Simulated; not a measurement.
Input (wB97M-V/def2-TZVPD):

Input:
```yaml
crystal:
  periodic: [false, false, false]
  atoms:
    - {symbol: C, position_ang: [0.00913574, 0.00173503, -1.20562697]}
    - {symbol: C, position_ang: [-0.00077797, -0.00014775, 0.10266711]}
    - {symbol: H, position_ang: [0.02818759, 0.94008178, -1.73766571]}
    - {symbol: H, position_ang: [-0.00183081, -0.93507619, -1.74059173]}
    - {symbol: O, position_ang: [-0.00956292, -0.00181616, 1.26200208]}
basis:
  gaussian:
    orbitals: def2-TZVPD
hamiltonian:
  xc: {name: wB97M-V}
magnetization: {spin_polarized: true, initial_magnetization: 2}
```

Output:

```
Functional definition: wB97M-V
integrals: 0.04 GiB planned
634 factors; their error is unknown
integrals: 0.08 GiB planned
218 factors; integrals over basis functions are off by at most 2.4e-5 eV
mean field: 0.65 GiB planned
mean field evaluation 1: about -4146.9380 eV, gradient 2.4e1 eV
mean field evaluation 2: about -4147.2115 eV, gradient 2.4e1 eV
mean field evaluation 4: about -4149.0866 eV, gradient 1.0e0 eV
mean field evaluation 8: about -4149.0953 eV, gradient 2.6e-1 eV
mean field evaluation 16: about -4149.0956 eV, gradient 2.7e-4 eV
mean field -4149.09561185 eV, -152.4764513774 hartree, gradient 8.6e-5 eV, S^2 2.009199; 0 other end points of the search recorded, 0 dependent functions left out
reference -4149.09566360 eV, -152.4764532791 hartree; 12, 10 occupied and 120, 122 virtual orbitals, 634 factors
Total energy: -4149.09566360 eV, -152.4764532791 hartree
```

This state (charge 0, triplet) is run at the relaxed geometry of the species with charge 0 and multiplicity 1, and is a spin state other than that species' own.
